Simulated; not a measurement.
Spectroscopic constants of SiH, multiplicity 4 (not the ground state: that is measured with 2S+1 = 2).

Constants: fifth-degree fit in 1/R to seven points, most abundant isotopes. Runs in def2 and cc sets follow the lowest solution found near the PBE0 minimum.

Programs: an electronic-structure code (Gaussian orbitals). Values without a source in brackets are computed.

Energies at PBE0/def2-TZVPP:

```
R (Å)       E (hartree)
--------  -------------
1.394627  -289.80305646
1.432117  -289.80530378
1.466608  -289.80640417
1.505598  -289.80671415
1.544587  -289.80620375
1.589575  -289.80479725
1.642061  -289.80231005
```

Problem. With a reduced mass of 0.9728 u, find the minimum, the force constant and the constants.

Solution. A fifth-degree polynomial in 1/R puts the minimum at r_e = 1.4996 Å with force constant 242 N/m. Then ω_e = (1/2πc)√(k/μ) = 2055 cm⁻¹ and B_e = h/(8π²cμr_e²) = 7.706 cm⁻¹; the cubic and quartic terms give α_e = 0.27 and ω_e x_e = 56 cm⁻¹.

The program is a first-principles code.
